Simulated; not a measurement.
Lattice constants (Å) in related cells

A. TiB2 (P6/mmm)
B. ZrB2 (P6/mmm)
C. HfB2 (P6/mmm)

Computed with an electronic-structure code (plane waves, PAW), its PAW set soft_1. Each column's cells are at rest at that level. The structures are the rest points that the relaxations reached, not proven lowest. Distinct lengths of the conventional cell; for sheets those of the run's cell.

```json
[
 {"cell": "A", "PBE": "3.032, 3.224", "r2SCAN (own geometry)": "3.025, 3.224"},
 {"cell": "B", "PBE": "3.171, 3.543", "r2SCAN (own geometry)": "3.167, 3.552"},
 {"cell": "C", "PBE": "3.145, 3.488", "r2SCAN (own geometry)": "3.136, 3.481"}
]
```

With PBE the first length is lowest for A and highest for B. With r2SCAN (own geometry) the first length is lowest for A and highest for B.

The program is an electronic-structure code.
